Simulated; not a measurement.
A run for the program: U-CCSD(T)/cc-pVDZ on C2H2 (SMILES C#C), a point of a bond scan (R = 3.830 Å).

Input:
```yaml
crystal:
  periodic: [false, false, false]
  atoms:
    - {symbol: C, position_ang: [-0.00000000, -0.00000000, -0.59839536]}
    - {symbol: C, position_ang: [0.00000000, 0.00000000, 3.23133494]}
    - {symbol: H, position_ang: [-0.00000000, -0.00000000, -1.66106504]}
    - {symbol: H, position_ang: [0.00000000, 0.00000000, 4.29400462]}
basis:
  gaussian:
    orbitals: cc-pVDZ
correlation: {method: ccsd_t, electrons: outside_noble_gas}
scf: {omitted_lower_state_checks: [cluster_reference]}
magnetization: {spin_polarized: true, initial_magnetization: 0}
```

Question: Give the final energy of this run.

Answer: -76.7161 hartree (reference determinant -76.5619, T1 diagnostic 0.017). Its determinant has ⟨S²⟩ = 3.01, a mixture of spin states.
